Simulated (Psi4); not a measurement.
# C2H4F− (SMILES C[CH-]F): U-wB97M-D3(BJ)/cc-pCVDZ (ZORA, density fitting)

Aim: the vertical electron affinity of C2H4F− at U-wB97M-D3(BJ)/cc-pCVDZ (ZORA, density fitting), from 2 runs. 

Program for the calculation: Psi4 1.11.

### 1 The system as given

The species is C2H4F− (7 atoms), meant as a singlet with charge -1. SMILES: `C[CH-]F`. The coordinates come from a GFN2-xTB relaxation.

Bond lengths: C1–C2 1.534 Å, C2–F3 1.512 Å, C1–H4 1.112 Å, C1–H5 1.097 Å, C1–H6 1.097 Å, C2–H7 1.137 Å. Angles: C1–C2–F3 104.2°, C1–C2–H7 105.5°, F3–C2–H7 100.0°, C2–C1–H4 116.8°, C2–C1–H5 108.1°, C2–C1–H6 110.3°, H4–C1–H5 107.2°, H4–C1–H6 106.6°, H5–C1–H6 107.5°.

### 2 The energy at U-wB97M-D3(BJ)/cc-pCVDZ (ZORA, density fitting)

The input, c2h4f.xyz:

```xyz
7
C2H4F
C     -0.493040     0.360290    -0.091850
C      0.969020    -0.047280     0.128740
F      0.898020    -1.118910     1.193240
H     -1.211500    -0.457090    -0.321760
H     -0.527430     1.067250    -0.930470
H     -0.880610     0.878910     0.794150
H      1.245550    -0.683170    -0.772050
```

The input, calc.py:

```python
import psi4

psi4.set_memory(1600000000)
psi4.set_num_threads(1)
psi4.core.set_output_file('run.log', False)

with open('c2h4f.xyz') as f:
    atoms = ''.join(f.readlines()[2:])
m = psi4.geometry('-1 1\n' + atoms + 'symmetry c1\nno_reorient\nno_com')

psi4.set_options({
    'basis': 'cc-pCVDZ',
    'reference': 'uks',
    'scf_type': 'mem_df',
    'relativistic': 'zora',
})

e, wfn = psi4.energy('wb97m-d3bj', molecule=m, return_wfn=True)
print(f'total energy {e:.8f} hartree = {e * 27.211386:.5f} eV')
```

Launch:

```console
$ python calc.py
```

run.log:

```text
[...]
  Running in c1 symmetry.
[...]
  Nuclear repulsion =   69.247302818549116
[...]
  Multiplicity = 1
[...]
  Nalpha       = 13
  Nbeta        = 13
[...]
    Number of basis functions: 74
[...]
   @DF-UKS iter   1:  -178.39652516564192   -6.49618e-01   7.99518e-03 DIIS/ADIIS
[...]
   @DF-UKS iter   9:  -178.58925400968482   -2.18815e-08   4.42681e-07 DIIS
[...]
   @S^2 Observed:               -6.039613254E-14
[...]
    Orbital Energies [Eh]
    ---------------------
    Alpha Occupied:
       1A    -24.629492     2A    -10.134743     3A    -10.102576
       4A     -0.994701     5A     -0.618662     6A     -0.442711
       7A     -0.311832     8A     -0.292990     9A     -0.256309
      10A     -0.236004    11A     -0.209499    12A     -0.152991
      13A      0.001163
    Alpha Virtual:
      14A      0.338043    15A      0.387000    16A      0.393881
      17A      0.417799    18A      0.471758    19A      0.544851
      20A      0.747179    21A      0.767588    22A      0.792561
      23A      0.857912    24A      0.874999    25A      0.925385
[...]
  @DF-UKS Final Energy:  -178.58925400968482
   => Energetics <=
    Nuclear Repulsion Energy =             69.2473028185491160
    One-Electron Energy =                -388.6352695806730253
    Two-Electron Energy =                 157.1127411181761317
    DFT Exchange-Correlation Energy =     -16.3088616267549291
    Empirical Dispersion Energy =          -0.0051667389820971
    VV10 Nonlocal Energy =                  0.0000000000000000
    Total Energy =                       -178.5892540096848222
[...]
 Multipole Moments:
 ------------------------------------------------------------------------------------
     Multipole            Electronic (a.u.)      Nuclear  (a.u.)        Total (a.u.)
 ------------------------------------------------------------------------------------
 L = 1.  Multiply by 2.5417464519 to convert [e a0] to [Debye]
 Dipole X            :        -19.6794155           18.0734729           -1.6059425
 Dipole Y            :         14.3379410          -13.9579518            0.3799892
 Dipole Z            :        -19.2449993           18.3877344           -0.8572649
 Magnitude           :                                                    1.8596629
[...]
```

The script printed:

```text
total energy -178.58925401 hartree = -4859.66113 eV
```

It took 38 s on 1 thread of AMD EPYC 7B13 (Zen 3), shared host; peak memory 1.1 GiB.

### 3 Doublet [C2H4F]2−

c2h4f.xyz is that of step 2.

The input, run.py:

```python
import numpy as np
from ase.calculators.psi4 import Psi4
from ase.io import read

atoms = read('c2h4f.xyz')
calc = Psi4(atoms=atoms, method='wb97m-d3bj', basis='cc-pCVDZ', memory='1600MB', num_threads=1, charge=-2, multiplicity=2, label='calc', reference='uks')
calc.psi4.set_options({'scf_type': 'mem_df', 'relativistic': 'zora'})
atoms.calc = calc

print(f'energy: {atoms.get_potential_energy():.6f} eV')
```

Launch:

```console
$ python run.py
```

calc.dat:

```text
[...]
  Running in c1 symmetry.
[...]
  Nuclear repulsion =   69.247302818549116
[...]
  Multiplicity = 2
[...]
  Nalpha       = 14
  Nbeta        = 13
[...]
    Number of basis functions: 74
[...]
   @DF-UKS iter   1:  -177.66308577977529    8.38218e-02   1.23456e-02 DIIS/ADIIS
[...]
   @DF-UKS iter  13:  -178.24530132996222   -1.32511e-07   7.26079e-07 DIIS
[...]
   @S^2 Observed:                7.511538538E-01
[...]
    Orbital Energies [Eh]
    ---------------------
    Alpha Occupied:
       1A    -24.444527     2A     -9.907502     3A     -9.885121
       4A     -0.811927     5A     -0.393968     6A     -0.238929
       7A     -0.103502     8A     -0.069813     9A     -0.062414
      10A     -0.027871    11A     -0.012500    12A      0.041906
      13A      0.191938    14A      0.343555
    Alpha Virtual:
      15A      0.560219    16A      0.580974    17A      0.600049
      18A      0.660719    19A      0.750000    20A      0.961172
      21A      0.973742    22A      1.004390    23A      1.050659
      24A      1.063807    25A      1.130000    26A      1.150489
[...]
  @DF-UKS Final Energy:  -178.24530132996222
   => Energetics <=
    Nuclear Repulsion Energy =             69.2473028185491160
    One-Electron Energy =                -393.6108162179993997
    Two-Electron Energy =                 162.5096541584130989
    DFT Exchange-Correlation Energy =     -16.3862753499429061
    Empirical Dispersion Energy =          -0.0051667389820971
    VV10 Nonlocal Energy =                  0.0000000000000000
    Total Energy =                       -178.2453013299622171
[...]
 Multipole Moments:
 ------------------------------------------------------------------------------------
     Multipole            Electronic (a.u.)      Nuclear  (a.u.)        Total (a.u.)
 ------------------------------------------------------------------------------------
 L = 1.  Multiply by 2.5417464519 to convert [e a0] to [Debye]
 Dipole X            :          4.7849530           -3.4115633            1.3733897
 Dipole Y            :         -4.5160390            2.8069711           -1.7090679
 Dipole Z            :          4.9650870           -3.5841157            1.3809713
 Magnitude           :                                                    2.5911762
[...]
```

The script printed:

```text
energy: -4850.301702 eV
```

Run time: 51 s. Hardware: 1 thread of AMD EPYC 7B13 (Zen 3), shared host; peak memory 1.2 GiB.

### 4 Results

At U-wB97M-D3(BJ)/cc-pCVDZ (ZORA, density fitting):

```
                                                             quantity          value
                                         singlet C2H4F−: total energy  -178.58925 Eh
                                          singlet C2H4F−: HOMO energy        0.03 eV
                                          singlet C2H4F−: LUMO energy        9.20 eV
singlet C2H4F−: HOMO–LUMO gap (to an unbound level, set by the basis)        9.17 eV
                                    singlet C2H4F−: dispersion energy  -13.57 kJ/mol
                                      doublet [C2H4F]2−: total energy  -178.24530 Eh
                doublet [C2H4F]2−: HOMO energy (highest over α and β)        9.35 eV
                 doublet [C2H4F]2−: LUMO energy (lowest over α and β)       14.60 eV
                                 doublet [C2H4F]2−: dispersion energy  -13.57 kJ/mol
                                              doublet [C2H4F]2−: ⟨S²⟩          0.751
                  vertical electron affinity (to the doublet dianion)      -9.359 eV
```

In words: The dianion lies 9.36 eV (216 kcal/mol) above the anion: the electron isn't bound at this level, and such a value depends on the basis. Without diffuse functions anions come out too high. The HOMO (singlet C2H4F−) lies at positive energy, 0.03 eV; only total energies tell whether the electron is bound. The HOMO (doublet [C2H4F]2−) lies at positive energy, 9.35 eV; only total energies tell whether the electron is bound.
